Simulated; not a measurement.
Relaxation of acetylene in a triplet state, not its singlet ground state (intended: bonds C1–C2, C1–H3, C2–H4; all coordinates scaled by 0.88). Method: frozen-core CCSD(T)/def2-TZVP, unrestricted.

Input:
```yaml
crystal:
  periodic: [false, false, false]
  atoms:
    - { symbol: C, position_ang: [-0.4913, 0.0702, -0.1722] }
    - { symbol: C, position_ang: [0.4913, -0.0702, 0.1722] }
    - { symbol: H, position_ang: [-1.355, 0.1938, -0.4748] }
    - { symbol: H, position_ang: [1.355, -0.1938, 0.4748] }
basis:
  gaussian: { orbitals: def2-TZVP }
correlation:
  method: ccsd_t
scf:
  omitted_lower_state_checks: [cluster_reference, increment]
magnetization:
  spin_polarized: true
  initial_magnetization: 2
relax:
  f_tol: 0.004
  max_steps: 150
  escape_saddle: false
```

Output:

```
[...]
densities: 0.42 GiB planned
second order -6.78027925 eV of doubles, -0.00000000 eV of singles
coupled cluster: 0.29 GiB planned
cycle   1  -7.24354608 eV  change   -4.6e-1 eV  update   6.4e-2  0.14 s
cycle   2  -7.49784301 eV  change   -2.5e-1 eV  update   2.8e-2  0.13 s
cycle   3  -7.55305229 eV  change   -5.5e-2 eV  update   1.6e-2  0.11 s
cycle   4  -7.56486571 eV  change   -1.2e-2 eV  update   1.0e-2  0.11 s
cycle   5  -7.57770536 eV  change   -1.3e-2 eV  update   6.1e-3  0.11 s
cycle   6  -7.58243401 eV  change   -4.7e-3 eV  update   2.4e-3  0.11 s
cycle   7  -7.58328494 eV  change   -8.5e-4 eV  update   6.7e-4  0.11 s
cycle   8  -7.58326541 eV  change    2.0e-5 eV  update   2.0e-4  0.11 s
cycle   9  -7.58319800 eV  change    6.7e-5 eV  update   8.7e-5  0.16 s
cycle  10  -7.58321616 eV  change   -1.8e-5 eV  update   3.4e-5  0.13 s
cycle  11  -7.58321527 eV  change    8.9e-7 eV  update   1.3e-5  0.12 s
cycle  12  -7.58321448 eV  change    8.0e-7 eV  update   5.2e-6  0.12 s
cycle  13  -7.58321219 eV  change    2.3e-6 eV  update   2.7e-6  0.12 s
cycle  14  -7.58321227 eV  change   -7.5e-8 eV  update   1.4e-6  0.11 s
cycle  15  -7.58321256 eV  change   -3.0e-7 eV  update   6.8e-7  0.12 s
cycle  16  -7.58321247 eV  change    9.6e-8 eV  update   3.7e-7  0.12 s
cycle  17  -7.58321234 eV  change    1.3e-7 eV  update   2.4e-7  0.12 s
cycle  18  -7.58321215 eV  change    1.9e-7 eV  update   1.5e-7  0.11 s
cycle  19  -7.58321201 eV  change    1.3e-7 eV  update   1.0e-7  0.13 s
cycle  20  -7.58321196 eV  change    5.4e-8 eV  update   4.5e-8  0.12 s
cycle  21  -7.58321189 eV  change    6.6e-8 eV  update   4.3e-8  0.11 s
cycle  22  -7.58321185 eV  change    4.5e-8 eV  update   3.7e-8  0.11 s
cycle  23  -7.58321184 eV  change    1.1e-8 eV  update   3.2e-8  0.11 s
cycle  24  -7.58321183 eV  change    5.5e-9 eV  update   2.1e-8  0.11 s
cycle  25  -7.58321182 eV  change    1.1e-8 eV  update   1.6e-8  0.11 s
cycle  26  -7.58321182 eV  change   3.7e-10 eV  update   2.2e-8  0.11 s
cycle  27  -7.58321181 eV  change    1.0e-8 eV  update   1.5e-8  0.11 s
cycle  28  -7.58321180 eV  change    1.2e-8 eV  update   1.6e-8  0.14 s
coupled cluster: 0.37 GiB planned
cycle   1  -7.58321150 eV  update   1.3e-7  0.13 s
cycle   2  -7.58321144 eV  change    6.1e-8 eV  update   6.7e-8  0.13 s
cycle   3  -7.58321135 eV  change    9.0e-8 eV  update   4.4e-8  0.13 s
cycle   4  -7.58321129 eV  change    6.2e-8 eV  update   2.7e-8  0.14 s
cycle   5  -7.58321127 eV  change    2.3e-8 eV  update   1.0e-8  0.13 s
cycle   6  -7.58321126 eV  change    3.4e-9 eV  update   4.6e-9  0.13 s
cycle   7  -7.58321126 eV  change  -1.4e-10 eV  update   3.6e-9  0.12 s
cycle   8  -7.58321126 eV  change   2.0e-10 eV  update   3.4e-9  0.13 s
cycle   9  -7.58321126 eV  change   4.7e-10 eV  update   3.0e-9  0.13 s
cycle  10  -7.58321126 eV  change  -3.4e-10 eV  update   2.1e-9  0.13 s
cycle  11  -7.58321126 eV  change  -7.2e-12 eV  update   1.1e-9  0.13 s
perturbative tasks: 0 of 11400
perturbative tasks: 570 of 11400
perturbative tasks: 1140 of 11400
perturbative tasks: 1710 of 11400
perturbative tasks: 2280 of 11400
perturbative tasks: 2850 of 11400
perturbative tasks: 3420 of 11400
perturbative tasks: 3990 of 11400
perturbative tasks: 4560 of 11400
perturbative tasks: 5130 of 11400
perturbative tasks: 5700 of 11400
perturbative tasks: 6270 of 11400
perturbative tasks: 6840 of 11400
perturbative tasks: 7410 of 11400
perturbative tasks: 7980 of 11400
perturbative tasks: 8550 of 11400
perturbative tasks: 9120 of 11400
perturbative tasks: 9690 of 11400
perturbative tasks: 10260 of 11400
perturbative tasks: 10830 of 11400
perturbative correction -0.35487498 eV, -0.0130414149 hartree
the calculation of the forces begins
densities: 0.58 GiB planned
WARN: the results are in doubt because the forces depend on a large response of the orbitals (multiplier 0.869) and may be wrong
relax step 112: F+E_penalty+E_count = -2096.10838159 eV  Δ(F+E_penalty+E_count) = +2.570e-6 eV  max|allowed force component| = 1.761e-1 eV/Å  Δτ_max = 0.0000 Å  (109 SCF iters, rejected (line search))
Unfinished report: …
this run last wrote the structure of step 90 to last_step.txt
Error: geometry relaxation stalled after 112 steps at max|allowed force component| = 1.39e-1 eV/Å: a line search along the steepest descent rejected every trial down to a displacement of 2.8e-6 Å, where the energy changed by +2.57e-6 eV against the -9.58e-7 eV the forces predict — the energy disagrees with the forces at that scale, which further steps cannot mend; in a Gaussian basis set `accuracy: high`, else tighten `scf.convergence` (under a hybrid functional on plane waves `scf.exx.energy_threshold` too), narrow the smearing (`scf.occupations.width`), refine the k-mesh (`kpoints`) and, where the input allows it, the basis (`basis.ecutwfc`)
```

The run did not converge; its last values are not results. Cause: geometry relaxation stalled after 112 steps at max|allowed force component| = 1.39e-1 eV/Å: a line search along the steepest descent rejected every trial down to a displacement of 2.8e-6 Å, where the energy changed by +2.57e-6 eV against the -9.58e-7 eV the ….
